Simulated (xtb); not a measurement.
**C4H5Cl (SMILES Cl[C@]12C[C@H]1C2): GFN0-xTB**

What is the vertical singlet–triplet gap of C4H5Cl at GFN0-xTB? 

The results are computed with xtb 6.7.1.

5 further runs of the same task are left out: 5 set aside as unsound or not needed.

## 1. The structure to begin with

C4H5Cl has 10 atoms, charge 0, and is taken as a singlet. As SMILES, `Cl[C@]12C[C@H]1C2`. The coordinates come from a GFN2-xTB relaxation.

Bond lengths: Cl1–C2 1.720 Å, C2–C3 1.494 Å, C2–C4 1.483 Å, C3–C4 1.503 Å, C2–C5 1.494 Å, C4–C5 1.503 Å, C3–H6 1.082 Å, C3–H7 1.085 Å, C4–H8 1.067 Å, C5–H9 1.085 Å, C5–H10 1.082 Å. Some angles: Cl1–C2–C3 131.2°, Cl1–C2–C4 135.4°, Cl1–C2–C5 131.2°, C3–C2–C4 60.7°, C3–C2–C5 97.5°, C4–C2–C5 60.7°, C2–C3–C4 59.3°, C2–C4–C3 60.1°, C2–C4–C5 60.1°, C3–C4–C5 96.7°.

## 2. Energy and gradient at GFN0-xTB

coord reads:

```
$coord
      1.006165777796     -4.464591352996      0.627313484331  cl
      0.314412632615     -1.384677920558     -0.149250569323  c
     -2.155742871189     -0.070808037890     -0.526723362717  c
     -0.226804929478      0.960396611057      1.284786997611  c
      1.983532129452      0.865872510304     -0.496185388543  c
     -3.822840361073     -0.950910185912      0.265487623249  h
     -2.492378683030      0.905273300002     -2.297604611365  h
     -0.353548860656      1.454654478953      3.235305611666  h
      1.891691439795      1.898418864799     -2.264591095968  h
      3.855475931245      0.786352834979      0.321442413799  h
$end
```

The run is started by

```sh
$ xtb coord -c 0 --json --grad --gfn0 > run.log 2> xtb.err
```

The log of the run:

```text
* xtb version 6.7.1
[...]
[WARNING] Please study the warnings concerning your input carefully
-1- prog_main_parseArguments: The use of '--gfn0' is discouraged, please use '--gfn 0' next time
########################################################################
[...]
          :  # basis functions                  36          :
[...]
          :  # electrons                        28          :
[...]
 Zeroth order Hamiltonian       ...        0 min,  0.000 sec ( 16.314%)
[...]
         ::                     SUMMARY                     ::
         :::::::::::::::::::::::::::::::::::::::::::::::::::::
         :: total energy             -15.404320301460 Eh    ::
         :: gradient norm              0.017788159782 Eh/a0 ::
         :: HOMO-LUMO gap              5.154001608275 eV    ::
         ::.................................................::
         :: H0 energy                -15.570607086240 Eh    ::
         :: repulsion energy           0.188998596308 Eh    ::
         :: electrostat energy        -0.020154085478 Eh    ::
         :: -> Gsolv                   0.000000000000 Eh    ::
         ::    -> Gsasa                0.000000000000 Eh    ::
         ::    -> Gshift               0.000000000000 Eh    ::
         :: dispersion energy         -0.002557726050 Eh    ::
         :: short-range corr.          0.000000000000 Eh    ::
         :: add. restraining           0.000000000000 Eh    ::
         :: total charge               0.000000000000 e     ::
         :::::::::::::::::::::::::::::::::::::::::::::::::::::
[...]
        14        2.0000           -0.4038984             -10.9906 (HOMO)
        15                         -0.2144923              -5.8366 (LUMO)
[...]
     #   Z          covCN         q      C6AA      α(0)
     1  17          0.897    -0.245   104.834    15.651
     2   6          3.824     0.205    19.459     6.354
     3   6          3.901    -0.228    27.945     7.608
     4   6          3.860    -0.046    23.921     7.042
     5   6          3.901    -0.228    27.946     7.608
     6   1          0.925     0.119     1.625     1.993
     7   1          0.925     0.109     1.703     2.041
     8   1          0.927     0.085     1.929     2.172
     9   1          0.925     0.109     1.703     2.040
    10   1          0.925     0.119     1.624     1.993
[...]
          | TOTAL ENERGY              -15.404320301460 Eh   |
          | GRADIENT NORM               0.017788159782 Eh/α |
          | HOMO-LUMO GAP               5.154001608275 eV   |
           -------------------------------------------------
[...]
```

Standard error:

```text
normal termination of xtb
```

Wall time 0.022 s (1 thread of Arm Neoverse V1, shared host).

## 3. The triplet

.CHRG reads:

```
0
```

.UHF reads:

```
2
```

coord is that of step 2.

The run is started by

```sh
$ xtb --gfn0 --grad -- coord > xtb.out
```

The log of the run:

```text
* xtb version 6.7.1
[...]
[WARNING] Please study the warnings concerning your input carefully
-1- prog_main_parseArguments: The use of '--gfn0' is discouraged, please use '--gfn 0' next time
########################################################################
[...]
          :  # basis functions                  36          :
[...]
          :  # electrons                        28          :
[...]
 Zeroth order Hamiltonian       ...        0 min,  0.000 sec ( 15.408%)
[...]
         ::                     SUMMARY                     ::
         :::::::::::::::::::::::::::::::::::::::::::::::::::::
         :: total energy             -15.214914227899 Eh    ::
         :: gradient norm              0.120335541433 Eh/a0 ::
         :: HOMO-LUMO gap              1.043741109442 eV    ::
         ::.................................................::
         :: H0 energy                -15.381201012680 Eh    ::
         :: repulsion energy           0.188998596308 Eh    ::
         :: electrostat energy        -0.020154085478 Eh    ::
         :: -> Gsolv                   0.000000000000 Eh    ::
         ::    -> Gsasa                0.000000000000 Eh    ::
         ::    -> Gshift               0.000000000000 Eh    ::
         :: dispersion energy         -0.002557726050 Eh    ::
         :: short-range corr.          0.000000000000 Eh    ::
         :: add. restraining           0.000000000000 Eh    ::
         :: total charge               0.000000000000 e     ::
         :::::::::::::::::::::::::::::::::::::::::::::::::::::
[...]
        15        1.0000           -0.2144923              -5.8366 (HOMO)
        16                         -0.1761355              -4.7929 (LUMO)
[...]
     #   Z          covCN         q      C6AA      α(0)
     1  17          0.897    -0.245   104.834    15.651
     2   6          3.824     0.205    19.459     6.354
     3   6          3.901    -0.228    27.945     7.608
     4   6          3.860    -0.046    23.921     7.042
     5   6          3.901    -0.228    27.946     7.608
     6   1          0.925     0.119     1.625     1.993
     7   1          0.925     0.109     1.703     2.041
     8   1          0.927     0.085     1.929     2.172
     9   1          0.925     0.109     1.703     2.040
    10   1          0.925     0.119     1.624     1.993
[...]
          | TOTAL ENERGY              -15.214914227899 Eh   |
          | GRADIENT NORM               0.120335541433 Eh/α |
          | HOMO-LUMO GAP               1.043741109442 eV   |
           -------------------------------------------------
[...]
```

Standard error:

```text
normal termination of xtb
```

It took 0.022 s on 1 thread of Arm Neoverse V1, shared host.

## 4. What came out

Level: GFN0-xTB.

| quantity | value |
| --- | --- |
| singlet: total energy | -15.40432 Eh |
| singlet: dipole moment | 0.64 D |
| singlet: HOMO energy | -10.99 eV |
| singlet: LUMO energy | -5.84 eV |
| singlet: HOMO–LUMO gap | 5.15 eV |
| singlet: dispersion energy | -6.72 kJ/mol |
| singlet: largest force on an atom | 0.575 eV/Å |
| singlet: mean polarisability (D4 model) | 54.5 bohr³ |
| triplet: total energy | -15.21491 Eh |
| triplet: dipole moment | 6.63 D |
| triplet: HOMO energy (partly filled) | -5.84 eV |
| triplet: LUMO energy | -4.79 eV |
| triplet: dispersion energy | -6.72 kJ/mol |
| triplet: largest force on an atom | 4.760 eV/Å |
| triplet: mean polarisability (D4 model) | 54.5 bohr³ |
| vertical energy of the triplet above the singlet | 5.154 eV |

In words: The method runs without spin polarisation, so open shells lack the exchange term that lowers high spin: such gaps come out too high and can have the wrong sign. The largest force (singlet) is 0.58 eV/Å: the shape isn't a stationary point for this species at this level. At this shape the triplet lies 5.15 eV (497 kJ/mol) above the singlet.
